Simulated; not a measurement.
A rate constant, worked out

An elementary step of AlNH3Cl, closed shell (AlNH₃Cl ([NH2][AlH][Cl]) → AlNHCl ([NH][Al][Cl]) + H₂; Al–H, N–H broken or loosened, H–H formed or tightened). The start structure is the reactant molecule, and the electronic barrier above it is 3.244 eV by CCSD(T) at an estimated basis limit (MP2 extrapolated from triple and quadruple zeta, plus CCSD(T) − MP2 in triple zeta). Computed with an electronic-structure code (basis: def2-TZVPP and def2-QZVPP); correlated methods freeze the cores. Extrapolation: Hartree–Fock as exp(−7.88 √X), correlation as X^−2.97. Harmonic wavenumbers at PBE0-D4/def2-TZVP, in cm⁻¹:

Start: 181, 367, 411, 503, 508, 577, 736, 849, 1563, 1986, 3610, 3702.

Saddle: 474i, 166, 236, 456, 464, 614, 855, 904, 1063, 1611, 2919, 3659.

(1) Work out the transition-state-theory rate constant at 600 K from these numbers alone (harmonic vibrations; rotation, path degeneracy and anharmonicity left out), and the Wigner tunnelling factor. Use 1 cm⁻¹ = 1.2398 × 10⁻⁴ eV and k_B = 8.617 × 10⁻⁵ eV/K.

The T1 diagnostic stays at or below 0.019.

Results:

(1) Zero-point energies, half the sums: start 14993/2 cm⁻¹ = 0.9294 eV; saddle, real modes only, 12947/2 cm⁻¹ = 0.8026 eV.
Barrier with zero-point energy: 3.244 + 0.8026 − 0.9294 = 3.1172 eV.
k_BT = 0.05170 eV, so the barrier is 60.29 k_BT.
Vibrational partition functions from the zero-point level, ln q = −Σ ln(1 − exp(−hν/k_BT)): start 3.402, saddle 3.383.
k = (k_BT/h) exp(ln q‡ − ln q) exp(−E0/k_BT), with log₁₀(k_BT/h in s⁻¹) = 13.10: log₁₀ k = 13.10 + (-0.019 − 60.29)/2.3026 = -13.09, so k ≈ 8 × 10^(-14) s⁻¹.
Wigner factor: 1 + (hν‡/k_BT)²/24 = 1 + (1.14)²/24 = 1.05. A change of 1 kcal/mol (0.043 eV) in the barrier would change k by a factor of 2.3 at this temperature.

Labels in which every atom is bracketed show which atoms are joined, not bond orders.

For scale, one of the runs: CCSD(T)/def2-TZVPP, 157 basis functions, launched by `dft run in.yaml --threads 2 --pin off --events-out ev --progress --plain --max-ram 4352MiB`. The run took 15 s on 2 CPU threads (shared host), with 1 GiB of host memory at its peak.
